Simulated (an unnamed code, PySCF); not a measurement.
System: difluoroborane, sum formula BHF2, charge 0, multiplicity 1. SMILES: FBF
Geometry: optimised at B3LYP-D3(BJ)/def2-TZVP (unnamed code).

Quantity: atomisation energy (electronic, to ground-state atoms), in kJ/mol. Cores are frozen in the correlated levels unless marked. UHF or UKS for open shells. Spin-orbit coupling is left out. No relativistic terms. The coupled-cluster limit lacks core correlation, which all-electron functionals hold. CBS(X,Y): correlation extrapolated as X^-3; Hartree-Fock from the larger set.

```csv
level,program,atomisation energy (kJ/mol),minus last row,rough core time
HF/aug-cc-pVTZ,unnamed code,1340.5,-376.4,-
HF/cc-pVTZ,unnamed code,1340.9,-376.0,-
SVWN5/def2-TZVPD,unnamed code,1967.6,250.7,under 20 s
revPBE/def2-TZVPD,unnamed code,1680.5,-36.4,under 20 s
r2SCAN/def2-TZVPD,unnamed code,1722.6,5.7,under 20 s
PBE0/STO-3G,unnamed code,1921.1,204.2,under 20 s
PBE0-D3(BJ)/def2-TZVPD,unnamed code + dftd3,1703.4,-13.5,under 20 s
PBE0-D4/def2-TZVP,unnamed code + dftd4,1706.0,-10.9,under 20 s
BHLYP-D4/def2-TZVPD,unnamed code + dftd4,1650.1,-66.8,under 20 s
BHLYP/def2-TZVPD,unnamed code,1647.1,-69.8,under 20 s
TPSSh-D3(BJ)/def2-TZVPD,PySCF + dftd3,1700.3,-16.6,-
B2GP-PLYP/def2-TZVPD,unnamed code,1706.5,-10.4,under 20 s
PBE-QIDH/def2-TZVPD,unnamed code,1701.7,-15.2,under 20 s
RPA@PBE/cc-pVTZ,unnamed code,1565.9,-151.0,under 20 s
"MP2/CBS(aug-cc-pVTZ,aug-cc-pVQZ)",unnamed code,1790.7,73.8,-
"RI-MP2/CBS(aug-cc-pVTZ,aug-cc-pVQZ)",unnamed code,1790.5,73.6,under 20 s
SCS-MP2/aug-cc-pVTZ,unnamed code,1719.4,2.5,-
CCSD(T)/aug-cc-pVDZ,unnamed code,1580.9,-136.0,under 20 s
CCSD(T)/cc-pVQZ,unnamed code,1701.1,-15.8,30 s
"CCSD(T)/CBS(cc-pVTZ,cc-pVQZ)",unnamed code,1714.9,-2.0,40 s
"CCSD(T)/CBS(aug-cc-pVTZ,aug-cc-pVQZ)",unnamed code,1716.9,0.0,-
```

Core times are rough, on shared machines, summed over the molecules involved; a dash marks a level read off another run, or run on other hardware, by another program or under a memory cap.
